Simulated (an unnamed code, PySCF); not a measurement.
Gas-phase enthalpy of formation at 298 K, by the atomisation route, of C=CCO (SMILES; C3H6O). Structures are relaxed separately at B3LYP-D3(BJ)/def2-TZVP in the unnamed code, one conformer each, not searched for the lowest. Valence correlation only, unless marked. Open shells are spin-unrestricted. No spin-orbit coupling. Non-relativistic. CBS marks a two-point X^-3 extrapolation of the correlation energy; Hartree-Fock from the larger set. [CCSD(T)-MP2]/basis is that difference in the basis named. Thermal terms are rigid-rotor harmonic-oscillator values from B3LYP-D3(BJ) frequencies (PySCF) at 298.15 K and 1 atm. 1 Eh = 627.5095 kcal/mol.

```tsv
species	count	E, RI-MP2/CBS(aug-cc-pVTZ,aug-cc-pVQZ)+[CCSD(T)-MP2]/aug-cc-pVTZ (unnamed code) (Eh)	E, PBE/def2-TZVPD (unnamed code) (Eh)	measured ΔHf at 0 K (kcal/mol)	H(298) - H(0) of the element (kcal/mol)
C=CCO	1	-192.90574	-192.95234	-	-
C atom	3	-37.79159	-37.79605	169.98	0.25
H atom	6	-0.49995	-0.49962	51.63	1.01
O atom	1	-75.00563	-75.01069	58.99	1.04
```

Molecule: zero-point energy 53.34, H(298) - H(0) 3.69 kcal/mol. The route leaves out scalar relativity and anharmonic zero-point terms, the atoms' spin-orbit terms, and in the frozen-core level the core correlation. Atomic data: G2/97 table in ASE.

### Question
Work out De, D0 and ΔHf at 0 and 298 K at both levels, and their errors against the measured value.

### Answer

The atoms' values sum to 878.71 (0 K) and 7.85 (thermal), in kcal/mol.
- RI-MP2/CBS(aug-cc-pVTZ,aug-cc-pVQZ)+[CCSD(T)-MP2]/aug-cc-pVTZ: De = 957.35; D0 = 957.35 - 53.34 = 904.01; ΔHf(0 K) = 878.71 - 904.01 = -25.30; ΔHf(298 K) = -25.30 + 3.69 - 7.85 = -29.46; error +0.3.
- PBE/def2-TZVPD: De = 976.27; D0 = 976.27 - 53.34 = 922.93; ΔHf(0 K) = 878.71 - 922.93 = -44.22; ΔHf(298 K) = -44.22 + 3.69 - 7.85 = -48.38; error -18.6.
Measured: -29.8 kcal/mol (CRC Handbook, as tabulated in the package chemicals). This is an older compilation, not checked against later work.
